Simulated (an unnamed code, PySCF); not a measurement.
Potential energy surface of CH2, singlet (an excited state: the ground state is a triplet): symmetric bend, bond length relaxed. Scanned: H-C-H angle. Other coordinates (C-H bond length) were minimised at PBE0/def2-TZVP.

Methods: PBE/def2-TZVP (PySCF); CCSD(T)/aug-cc-pVQZ = CCSD(T) on RHF/aug-cc-pVQZ, frozen core run with the unnamed code.

Energies relative to the lowest point of each profile, in kcal/mol; the last columns give the difference from CCSD(T):

| a / ° | PBE | CCSD(T)/aug-cc-pVQZ | PBE − CCSD(T)/aug-cc-pVQZ |
|---|---|---|---|
| 180 | — | 30.7 | — |
| 169.60 | — | 29.5 | — |
| 161.60 | — | 27.0 | — |
| 153.60 | — | 23.2 | — |
| 145.60 | — | 18.6 | — |
| 137.60 | — | 13.6 | — |
| 129.60 | 9.4 | 8.8 | 0.6 |
| 121.60 | 5.2 | 4.6 | 0.6 |
| 113.60 | 2.0 | 1.6 | 0.4 |
| 105.60 | 0.2 | 0.0 | 0.2 |
| 97.60 | 0.0 | 0.1 | -0.1 |
| 89.60 | 1.6 | 2.1 | -0.5 |
| 81.60 | 5.3 | 6.3 | -1.0 |
| 73.60 | 11.2 | 12.7 | -1.5 |
| 65.60 | 19.3 | 21.4 | -2.1 |
| 60 | 26.3 | 28.8 | -2.5 |

PBE is furthest from CCSD(T)/aug-cc-pVQZ at 60 (-2.5 kcal/mol, below); its mean absolute difference over the points is 0.9 kcal/mol. Towards 180° the singlet becomes one component of a degenerate ¹Δg state, which needs two determinants of equal weight, so CCSD(T) on a single RHF determinant is unreliable for the near-linear rows and the barrier to linearity.

A dash means that the run gave no value there, or that the column was ended at a point which the program doubted or which failed a test of continuity chosen for this set; such a test can also cut sound points.
